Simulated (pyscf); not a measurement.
HO–AsH–O–SiH: [singlet] + hydrogen (H₂) → HO–AsH–OH + silylene (SiH₂) [singlet], a four-centre exchange (singlet surface; O–Si, H–H broken, H–O, H–Si formed). Optimised with ωB97X-D3(BJ)/def2-SVP in PySCF. Energies in kcal/mol from the separated reactants.

Small-basis levels: PySCF, no dispersion term, spherical d functions. 

Problem. Quick B3LYP/LANL2DZ single points give ΔE‡ = 34.1 kcal/mol and ΔE = +25.5 kcal/mol. What does ωB97M-D3(BJ)/def2-TZVP give, and how far is the quick result from it?

Solution. ωB97M-D3(BJ)/def2-TZVP gives ΔE‡ = 30.6 kcal/mol and ΔE = +27.9 kcal/mol. B3LYP/LANL2DZ lies 3.4 kcal/mol over it in the barrier and 2.4 kcal/mol under it in the reaction energy, so on this step it does not hold to within 3.0 kcal/mol. ωB97M-D3(BJ)/def2-TZVP has limits of its own. On the product side the descent ends in an adduct with a O–Si contact, 20.8 kcal/mol under the separated species and 21.6 kcal/mol under the saddle at ωB97X-D3(BJ)/def2-TZVP. What is counted as broken (O–Si) persists as a longer contact in the product adduct; parting that adduct is a step of its own. At the saddle there is also a short H–Si contact that neither side keeps. One saddle was located; it need not be the lowest between these sides. In the def2 sets elements up to Kr have no core potential.
